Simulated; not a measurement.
**How far each method lies from UCCSDT(Q) for PS$_{2}$⁺, triplet**

Geometry: that of the PS2, doublet, kept fixed.

```json
{"atom": "S", "x (Å)": "0.0000", "y (Å)": "-0.2500", "z (Å)": "1.7504"}
{"atom": "P", "x (Å)": "0.0000", "y (Å)": "0.5177", "z (Å)": "0.0000"}
{"atom": "S", "x (Å)": "0.0000", "y (Å)": "-0.2500", "z (Å)": "-1.7504"}
```

Basis cc-pVDZ. Only valence electrons are correlated (noble-gas cores frozen), which leaves 16 electrons in 39 orbitals. R marks a restricted (for open shells ROHF) determinant, U an unrestricted one. Active spaces: valence = (12e, 10o, short of the full valence) chosen from the atoms' valence shells.

Full CI isn't at hand for all of this; UCCSDT(Q) serves as the reference, and is uncertain by about the last step of the cluster series. The frozen core follows each run's orbitals, which can shift R against U totals by a few meV.

- UHF ⟨S²⟩: 2.043
- T1 diagnostic (RCCSD): 0.0467
- largest doubles amplitude (RCCSD): 0.083
- T1 diagnostic (UCCSD): 0.0399

From what is known of these methods and the diagnostics, rank them by the size of their error in total energy against UCCSDT(Q) in cc-pVDZ, smallest first (an estimate: the text doesn't fix the numbers).
A. CASSCF (valence space)
B. NEVPT2 (valence space)
C. UMP2
D. UCCSDT
E. UHF

D (2.26 mEh), B (56.50 mEh), C (64.64 mEh), A (306.80 mEh), E (387.98 mEh).

All errors are against UCCSDT(Q) in cc-pVDZ. Within each family the higher level lies nearer, as is usual though not guaranteed.

Natural occupations of CASSCF (valence space) about the gap: 1.962 1.944 1.934 1.032 1.013 0.097 0.045 0.028; effectively unpaired electrons, Σ n²(2−n)², 2.08.

Timing: 110 timed runs behind this (inputs of 3 atoms) needed 1.4 s to 1.7 min of wall time each (median 9.5 s), on one thread of Arm Neoverse V1. Among them: CCSD(T)/cc-pVDZ (12 runs), 2 to 24 s each; CCSDT(Q)/cc-pVDZ (12 runs), 16 s to 1.7 min each. Launch command: `dft run in.yaml --threads 1 --pin off --events-out ev --progress --plain --max-ram 2393MiB`. Each time covers all that its run computed. The hosts were shared with other jobs. The program was a development build.
